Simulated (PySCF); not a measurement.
# One shape, several levels: BSiH5 (SMILES B[SiH3])

Wanted: a comparison of 3 runs (HSE03-D4/def2-mTZVP, CCSD(T)/cc-pV(D+d)Z) of BSiH5. The job is set up through a Python script.

The results are computed with PySCF 2.14.0.

4 further runs of the same task are left out: 4 set aside as unsound or not needed.

## Step 1: The molecule

The species is BSiH5 (7 atoms), meant as a singlet with charge 0. SMILES: `B[SiH3]`. The coordinates come from a PBE0-D4/def2-TZVP relaxation.

Bond lengths: B1–Si2 2.010 Å, B1–H3 1.196 Å, B1–H4 1.195 Å, Si2–H5 1.492 Å, Si2–H6 1.492 Å, Si2–H7 1.487 Å. Angles: B1–Si2–H5 108.8°, B1–Si2–H6 108.8°, B1–Si2–H7 115.1°, Si2–B1–H3 118.9°, Si2–B1–H4 123.6°, H5–Si2–H6 107.3°, H5–Si2–H7 108.3°, H6–Si2–H7 108.3°, H3–B1–H4 117.5°.

## Step 2: The charge distribution at HSE03-D4/def2-mTZVP (sfX2C) (run 1)

Contents of mol.sdf:

```

     RDKit          3D

  7  6  0  0  0  0  0  0  0  0999 V2000
   -0.0432   -1.1890    0.2043 B   0  0  0  0  0  0  0  0  0  0  0  0
    0.0891    0.7853   -0.1485 Si  0  0  0  0  0  4  0  0  0  0  0  0
   -1.1260   -1.6906    0.2901 H   0  0  0  0  0  0  0  0  0  0  0  0
    0.9064   -1.9025    0.3354 H   0  0  0  0  0  0  0  0  0  0  0  0
   -0.6160    1.0934   -1.4272 H   0  0  0  0  0  0  0  0  0  0  0  0
   -0.6236    1.5167    0.9396 H   0  0  0  0  0  0  0  0  0  0  0  0
    1.4745    1.3188   -0.2395 H   0  0  0  0  0  0  0  0  0  0  0  0
  2  1  1  0
  3  1  1  0
  4  1  1  0
  5  2  1  0
  6  2  1  0
  7  2  1  0
M  END
$$$$
```

Contents of job.py:

```python
import numpy
from pyscf import gto, scf, dft, lo
from rdkit import Chem

rd = Chem.MolFromMolFile('mol.sdf', removeHs=False, sanitize=False)
xyz = rd.GetConformer().GetPositions()
geom = [(a.GetSymbol(), tuple(x)) for a, x in zip(rd.GetAtoms(), xyz)]
for s, x in geom:
    print('%-2s %12.6f %12.6f %12.6f' % (s, *x))

molecule = gto.Mole()
molecule.atom = geom
molecule.charge = 0
molecule.verbose = 4
molecule.max_memory = 1860
molecule.basis = 'def2-mtzvp'
molecule.build()

mf = dft.RKS(molecule)
mf.xc = 'hse03'
mf = mf.x2c()
mf.disp = 'd4'
mf.kernel()

energy = mf.e_tot
print('Final energy', energy)
dip = mf.dip_moment()
pop, q = mf.mulliken_pop()
quad = mf.quad_moment()
occ = mf.mo_coeff[:, mf.mo_occ > 0]
iaos = lo.vec_lowdin(lo.iao.iao(molecule, occ), mf.get_ovlp())
c = iaos.T @ mf.get_ovlp() @ occ
pop_iao, q_iao = scf.hf.mulliken_pop(lo.iao.reference_mol(molecule), (c * mf.mo_occ[mf.mo_occ > 0]) @ c.T, numpy.eye(c.shape[0]), verbose=0)
print('IAO charges', numpy.round(q_iao, 4))
```

Started as:

```console
$ OMP_NUM_THREADS=1 python job.py
```

Output:

```text
B     -0.043200    -1.189000     0.204300
Si     0.089100     0.785300    -0.148500
H     -1.126000    -1.690600     0.290100
H      0.906400    -1.902500     0.335400
H     -0.616000     1.093400    -1.427200
H     -0.623600     1.516700     0.939600
H      1.474500     1.318800    -0.239500

PySCF version 2.14.0

[... 74 lines left out ...]
converged SCF energy = -317.958205494665
Final energy -317.95820549466475
Dipole moment(X, Y, Z, Debye): -0.00246, -0.38772,  0.06956
[... 67 lines left out ...]
IAO charges [-0.1758  0.4118  0.031   0.0314 -0.0953 -0.0953 -0.1078]
```

It took 7.8 s on 1 thread of Intel Xeon Platinum 8259CL at 2.50GHz (Skylake/Cascade Lake), shared host; peak memory 0.3 GiB.

Atomic charges (e):

```csv
atom,Mulliken,IAO
B1,-0.170,-0.176
Si2,+0.284,+0.412
H3,+0.048,+0.031
H4,+0.053,+0.031
H5,-0.070,-0.095
H6,-0.070,-0.095
H7,-0.076,-0.108
```

## Step 3: The energy at CCSD(T)/cc-pV(D+d)Z (run 2)

Contents of input.py:

```python
# B[SiH3]
from pyscf import gto, cc

mol = gto.M(
    atom='''
B     -0.081636    -2.246884     0.386071
Si     0.168375     1.484002    -0.280624
H     -2.127832    -3.194771     0.548210
H      1.712848    -3.595204     0.633814
H     -1.164071     2.066227    -2.697017
H     -1.178433     2.866148     1.775587
H      2.786401     2.492171    -0.452589
''',
    max_memory=1860,
    verbose=4,
    basis='cc-pv(d+d)z',
    unit='bohr',
)

hf = mol.RHF()
hf.kernel()

mycc = cc.CCSD(hf, frozen=6)
mycc.kernel()
e_t = mycc.ccsd_t()
etot = mycc.e_tot + e_t
print(f'total energy: {etot:.8f} hartree')
```

Started as:

```console
$ OMP_NUM_THREADS=1 python input.py
```

Output:

```text
PySCF version 2.14.0

[... 57 lines left out ...]
converged SCF energy = -316.486604288026
[... 12 lines left out ...]
Init t2, MP2 energy = -316.676038917811  E_corr(MP2) -0.189434629785387
[... 13 lines left out ...]
CCSD converged
[... 2 lines left out ...]
total energy: -316.72723416 hartree
```

It took 3 s on 1 thread of Intel Xeon Platinum 8259CL at 2.50GHz (Skylake/Cascade Lake), shared host; peak memory 0.19 GiB.

## Step 4: A single-point energy at CCSD(T)/cc-pV(D+d)Z (Cartesian functions) (run 3)

Contents of run.py:

```python
from pyscf import gto, cc

molecule = gto.M(
    atom='''
B     -0.081636    -2.246884     0.386071
Si     0.168375     1.484002    -0.280624
H     -2.127832    -3.194771     0.548210
H      1.712848    -3.595204     0.633814
H     -1.164071     2.066227    -2.697017
H     -1.178433     2.866148     1.775587
H      2.786401     2.492171    -0.452589
''',
    basis='cc-pv(d+d)z',
    max_memory=1860,
    unit='bohr',
    cart=True,
    verbose=4,
)

mf = molecule.RHF()
mf.init_guess = 'atom'
mf.kernel()

mycc = cc.CCSD(mf, frozen=6)
mycc.kernel()
e_t = mycc.ccsd_t()
e_tot = mycc.e_tot + e_t
print(f'total energy: {e_tot:.8f} hartree')
```

Started as:

```console
$ OMP_NUM_THREADS=1 python run.py
```

Output:

```text
PySCF version 2.14.0

[... 65 lines left out ...]
Atomic HF for atom  B  converged. SCF energy = -24.3729369932498
[... 25 lines left out ...]
Atomic HF for atom  Si  converged. SCF energy = -288.622478985872
[... 2 lines left out ...]
Atomic HF for atom  H  converged. SCF energy = -0.499278403419583
[... 20 lines left out ...]
converged SCF energy = -316.487077159128
[... 12 lines left out ...]
Init t2, MP2 energy = -316.678341987105  E_corr(MP2) -0.191264827977555
[... 13 lines left out ...]
CCSD converged
[... 2 lines left out ...]
total energy: -316.72951203 hartree
```

Wall time 3.6 s (1 thread of Intel Xeon Platinum 8259CL at 2.50GHz (Skylake/Cascade Lake), shared host); peak memory 0.23 GiB.

## Step 5: Overview of the runs

```
run                                      level        task  integration grid  energy (Eh)  dipole moment (D) of the reference  HOMO energy (eV)  LUMO energy (eV)  wall time
  1                HSE03-D4/def2-mTZVP (sfX2C)  properties                 3  -317.958205                                0.39             -8.38             -3.02      7.8 s
  2                        CCSD(T)/cc-pV(D+d)Z      energy                 –  -316.727234                                0.51            -11.39              1.28        3 s
  3  CCSD(T)/cc-pV(D+d)Z (Cartesian functions)      energy                 –  -316.729512                                0.52            -11.39              1.29      3.6 s
```

## Step 6: Outcome

| quantity | value |
| --- | --- |
| run 3: total energy | -316.72951 Eh |
| run 3: dipole moment (Hartree–Fock density) | 0.52 D |
| run 3: HOMO energy (Hartree–Fock orbitals) | -11.39 eV |
| run 3: LUMO energy (Hartree–Fock orbitals) | 1.29 eV |
| run 3: HOMO–LUMO gap (Hartree–Fock orbitals) | 12.68 eV |
| run 3: correlation energy (6 core orbitals frozen) | -242.4 mEh |
| run 3: (T) correction | -5.19 mEh |
| run 3: T1 diagnostic | 0.012 |

In words: Some runs of one species differ in core potentials or relativity; totals across that change don't compare. All runs together took 14 s, the longest 7.8 s.
